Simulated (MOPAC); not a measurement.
MOPAC input (PM6):

```
PM6 FORCE THERMO(298,298) PRECISE LET UHF MS=0.5 GEO-OK AUX(PRECISION=9) THREADS=1
C3H5O

O    -0.30458173 1    0.18453332 1    1.32438268 1
C    -0.03630349 1    0.06497980 1    0.14290749 1
C     0.06608362 1    1.22856561 1   -0.73864196 1
C     0.20601194 1   -1.27867093 1   -0.48501634 1
H     0.11307376 1   -2.08484586 1    0.25883904 1
H    -0.09776239 1    2.21283667 1   -0.34123730 1
H     0.30073517 1    1.14150549 1   -1.77848797 1
H     1.21113658 1   -1.35028924 1   -0.91978546 1
H    -0.51446082 1   -1.48952789 1   -1.28571118 1
```

This planar-skeleton (Cs) structure of the acetonyl radical is a saddle point at PM6, with one imaginary mode (printed as -58.3 cm⁻¹); the thermochemistry of this run counts that mode as real.

From the last part of the output:

```
     H    9   0.015817   0.435461   4.222064

          HEAT OF FORMATION =     -17.066092 KCALS/MOLE

          ZERO POINT ENERGY      40.111 KCAL/MOL

         NOTE: SYSTEM IS NOT A GROUND STATE, THEREFORE ZERO POINT
         ENERGY IS NOT MEANINGFULL. ZERO POINT ENERGY PRINTED
         DOES NOT INCLUDE THE  1 IMAGINARY FREQUENCIES

           NORMAL COORDINATE ANALYSIS (Total motion = 1 Angstrom)

   Root No.       1         2         3         4         5         6         7         8

                 1 A"      2 A"      1 A'      2 A'      3 A"      4 A"      3 A'      4 A'

                 -58.3      77.0     376.1     491.5     507.4     860.1     916.1     968.2

           1   -0.0000    0.0000    0.0500   -0.0032   -0.0000   -0.0000    0.0126    0.0206
           2    0.0000   -0.0000    0.0000    0.1178   -0.0000   -0.0000   -0.0125    0.0093
           3   -0.0266    0.0127    0.0000   -0.0000   -0.0471   -0.0021   -0.0000    0.0000
           4    0.0000    0.0000    0.0531   -0.0015    0.0000   -0.0000    0.0114    0.0212
           5   -0.0000   -0.0000    0.0017   -0.0721   -0.0000   -0.0000   -0.0102    0.0008
           6    0.0028    0.0022   -0.0000   -0.0000    0.1347    0.0097   -0.0000    0.0000
           7    0.0000   -0.0000   -0.0433   -0.0598   -0.0000   -0.0000    0.0457   -0.0498
           8   -0.0000    0.0000    0.0585   -0.0419    0.0000    0.0000   -0.0537   -0.0664
           9    0.0227    0.0021    0.0000   -0.0000   -0.0185   -0.0690   -0.0000    0.0000
          10    0.0000    0.0000   -0.0388    0.0593    0.0000    0.0000   -0.0501    0.0285
          11   -0.0000    0.0000   -0.0552   -0.0377    0.0000    0.0000    0.0542    0.0707
          12    0.0064   -0.0163   -0.0000    0.0000   -0.0047    0.0254    0.0000   -0.0001
          13    0.0000    0.0000   -0.1371    0.1572    0.0000    0.0000    0.0050   -0.2362
          14   -0.0000   -0.0000    0.0134   -0.1044    0.0000    0.0000    0.0142    0.2403
          15    0.2661    0.0349   -0.0000    0.0000   -0.1145   -0.0500    0.0000   -0.0001
          16    0.0000   -0.0000   -0.1579   -0.1751   -0.0001   -0.0000   -0.2411   -0.0197
          17   -0.0000    0.0000    0.0000   -0.0998    0.0000   -0.0000   -0.1896   -0.0502
          18    0.0868   -0.3793    0.0000   -0.0000   -0.1522    0.2905   -0.0000    0.0001
          19   -0.0000    0.0000   -0.0484   -0.0676   -0.0000   -0.0000    0.0234   -0.0418
          20    0.0000   -0.0000    0.1800    0.0796    0.0001    0.0000    0.2557   -0.1376
          21   -0.0305    0.3953    0.0000    0.0000   -0.1543    0.2796    0.0000   -0.0000
          22    0.2125    0.0541   -0.0523    0.0799    0.0747    0.0622   -0.0353   -0.0139
          23    0.1135    0.0135   -0.1270    0.0316   -0.1516   -0.1145    0.1168   -0.1303
          24   -0.1409   -0.0554    0.0016   -0.0043   -0.0802   -0.0416    0.0035    0.0045
          25   -0.2125   -0.0541   -0.0523    0.0799   -0.0746   -0.0622   -0.0353   -0.0139
          26   -0.1135   -0.0135   -0.1270    0.0315    0.1516    0.1145    0.1168   -0.1303
          27   -0.1409   -0.0554   -0.0017    0.0044   -0.0802   -0.0416   -0.0034   -0.0047

   Root No.       9        10        11        12        13        14        15        16

                 5 A"      5 A'      6 A'      6 A"      7 A'      8 A'      9 A'     10 A'

                1024.3    1037.6    1209.3    1229.1    1298.1    1316.1    1332.3    1736.2

           1    0.0000    0.0599    0.0015   -0.0000    0.0000    0.0024    0.0055   -0.2268
           2    0.0000    0.0010   -0.0011   -0.0000    0.0034    0.0008   -0.0055   -0.0011
           3   -0.0120   -0.0000    0.0000   -0.0010    0.0000   -0.0001   -0.0000    0.0000
           4    0.0000    0.0289    0.0015   -0.0000    0.0006    0.0008    0.0125    0.3433
           5   -0.0000   -0.0142   -0.0043   -0.0000   -0.0570   -0.0450    0.1328   -0.0137
           6    0.0740   -0.0000    0.0000    0.0000   -0.0000   -0.0000    0.0000   -0.0000
           7    0.0000   -0.0542   -0.0033   -0.0000   -0.0160    0.0074   -0.0438   -0.0199
           8   -0.0000   -0.0123    0.0002    0.0000   -0.0153    0.0195   -0.0918   -0.0022
           9   -0.0338   -0.0000    0.0000    0.0002   -0.0000    0.0001    0.0000   -0.0000
          10   -0.0000   -0.0597   -0.0410    0.0000    0.0009   -0.0409   -0.0033   -0.0292
          11   -0.0000    0.0175   -0.0124    0.0000    0.0152    0.0765   -0.0253    0.0145
          12   -0.0610    0.0001   -0.0000   -0.0419   -0.0000    0.0000    0.0000    0.0000
          13   -0.0001    0.1024   -0.1325    0.0001   -0.0752    0.2374    0.1794    0.0362
          14   -0.0000   -0.0921    0.0760   -0.0000    0.0605   -0.1491   -0.1371   -0.0454
          15    0.0869    0.0001   -0.0000    0.4333    0.0000   -0.0001   -0.0000    0.0000
          16    0.0001    0.0887    0.0245   -0.0000    0.3276    0.0240    0.1145    0.0283
          17   -0.0000    0.0536    0.0144    0.0000    0.1690    0.0206    0.0191    0.0307
          18    0.1018   -0.0001    0.0001   -0.0013   -0.0000    0.0001    0.0000   -0.0000
          19    0.0000   -0.0399   -0.0036   -0.0000   -0.0180    0.0057   -0.0401    0.0304
          20   -0.0001   -0.2009    0.0044    0.0000    0.3273    0.0029    0.1854   -0.1036
          21    0.1025   -0.0000    0.0000   -0.0010    0.0000    0.0001    0.0001   -0.0000
          22   -0.1231   -0.0440    0.2986   -0.1144   -0.0314    0.0424    0.0357   -0.0001
          23    0.2217    0.1657    0.0601   -0.2305    0.0350   -0.2478   -0.0843    0.0768
          24    0.0732    0.0145   -0.2279    0.0410    0.0279   -0.0781   -0.0403    0.0355
          25    0.1230   -0.0440    0.2986    0.1145   -0.0314    0.0425    0.0358   -0.0001
          26   -0.2218    0.1656    0.0601    0.2305    0.0350   -0.2478   -0.0843    0.0767
          27    0.0732   -0.0143    0.2278    0.0410   -0.0279    0.0781    0.0404   -0.0355

   Root No.      17        18        19        20        21

                11 A'      7 A"     12 A'     13 A'     14 A'

                2690.1    2693.1    2732.4    2772.4    2790.3

           1    0.0005   -0.0000   -0.0005    0.0015   -0.0019
           2   -0.0003   -0.0000   -0.0002    0.0002    0.0002
           3    0.0000   -0.0001    0.0000   -0.0000   -0.0001
           4   -0.0020   -0.0000    0.0023   -0.0031    0.0050
           5   -0.0015   -0.0000   -0.0024   -0.0045   -0.0043
           6    0.0000   -0.0023   -0.0000   -0.0000   -0.0000
           7    0.0019   -0.0000    0.0502   -0.0203    0.0040
           8   -0.0002    0.0000   -0.0338   -0.0228    0.0042
           9    0.0000   -0.0002   -0.0000    0.0000    0.0001
          10   -0.0411    0.0000    0.0014    0.0019    0.0119
          11   -0.0256    0.0000    0.0021   -0.0036   -0.0175
          12   -0.0001   -0.0552    0.0000    0.0000    0.0000
          13    0.2669    0.0000   -0.0145    0.0391    0.1626
          14    0.3860   -0.0000   -0.0200    0.0530    0.2146
          15   -0.0001   -0.0250    0.0000   -0.0000   -0.0001
          16   -0.0042   -0.0000   -0.2232   -0.1682    0.0261
          17    0.0099    0.0000    0.4578    0.2981   -0.0434
          18    0.0001    0.0005    0.0000    0.0001    0.0001
          19   -0.0183   -0.0000   -0.3932    0.4309   -0.0770
          20   -0.0008    0.0000   -0.0303    0.0063   -0.0020
          21    0.0000    0.0008    0.0000    0.0000    0.0003
          22    0.1193    0.2843   -0.0013   -0.0345   -0.1657
          23   -0.0317   -0.0415    0.0010    0.0034    0.0192
          24    0.1871    0.3566   -0.0016   -0.0486   -0.2296
          25    0.1192   -0.2842   -0.0013   -0.0345   -0.1655
          26   -0.0316    0.0415    0.0010    0.0035    0.0192
          27   -0.1872    0.3566    0.0016    0.0486    0.2297

           MASS-WEIGHTED COORDINATE ANALYSIS (NORMAL COORDINATES)

   Root No.       1         2         3         4         5         6         7         8

                 1 A"      2 A"      1 A'      2 A'      3 A"      4 A"      3 A'      4 A'

                 -58.3      77.0     376.1     491.5     507.4     860.1     916.1     968.2

           1   -0.0000    0.0000    0.3595   -0.0180   -0.0000   -0.0000    0.0883    0.1415
           2    0.0000   -0.0000    0.0003    0.6591   -0.0002   -0.0002   -0.0879    0.0640
           3   -0.2105    0.0899    0.0001   -0.0000   -0.3022   -0.0160   -0.0001    0.0003
           4    0.0000    0.0000    0.3306   -0.0073    0.0000   -0.0000    0.0696    0.1263
           5   -0.0000   -0.0000    0.0105   -0.3498   -0.0001   -0.0000   -0.0619    0.0048
           6    0.0195    0.0133   -0.0000   -0.0000    0.7485    0.0649   -0.0000    0.0000
           7    0.0000   -0.0000   -0.2697   -0.2900   -0.0002   -0.0002    0.2778   -0.2965
           8   -0.0000    0.0000    0.3647   -0.2033    0.0001    0.0001   -0.3266   -0.3955
           9    0.1561    0.0130    0.0002   -0.0001   -0.1026   -0.4601   -0.0001    0.0002
          10    0.0000    0.0000   -0.2416    0.2878    0.0001    0.0002   -0.3046    0.1694
          11   -0.0000    0.0000   -0.3439   -0.1826    0.0001    0.0001    0.3296    0.4208
          12    0.0439   -0.0994   -0.0002    0.0001   -0.0260    0.1693    0.0002   -0.0005
          13    0.0000    0.0000   -0.2473    0.2209    0.0001    0.0001    0.0088   -0.4073
          14   -0.0000   -0.0000    0.0242   -0.1466    0.0000    0.0000    0.0250    0.4143
          15    0.5290    0.0618   -0.0001    0.0000   -0.1844   -0.0965    0.0001   -0.0001
          16    0.0000   -0.0000   -0.2849   -0.2460   -0.0001   -0.0000   -0.4250   -0.0339
          17   -0.0000    0.0001    0.0000   -0.1402    0.0000   -0.0000   -0.3342   -0.0865
          18    0.1726   -0.6710    0.0001   -0.0001   -0.2451    0.5610   -0.0001    0.0002
          19   -0.0000    0.0000   -0.0874   -0.0949   -0.0001   -0.0000    0.0413   -0.0720
          20    0.0000   -0.0001    0.3248    0.1118    0.0001    0.0000    0.4508   -0.2372
          21   -0.0607    0.6993    0.0000    0.0000   -0.2484    0.5399    0.0000   -0.0000
          22    0.4225    0.0957   -0.0943    0.1123    0.1203    0.1202   -0.0622   -0.0239
          23    0.2257    0.0239   -0.2292    0.0443   -0.2440   -0.2211    0.2059   -0.2247
          24   -0.2801   -0.0979    0.0028   -0.0061   -0.1291   -0.0804    0.0062    0.0077
          25   -0.4225   -0.0957   -0.0944    0.1123   -0.1202   -0.1201   -0.0622   -0.0240
          26   -0.2256   -0.0239   -0.2291    0.0443    0.2442    0.2212    0.2059   -0.2246
          27   -0.2801   -0.0979   -0.0030    0.0062   -0.1291   -0.0803   -0.0061   -0.0081
```
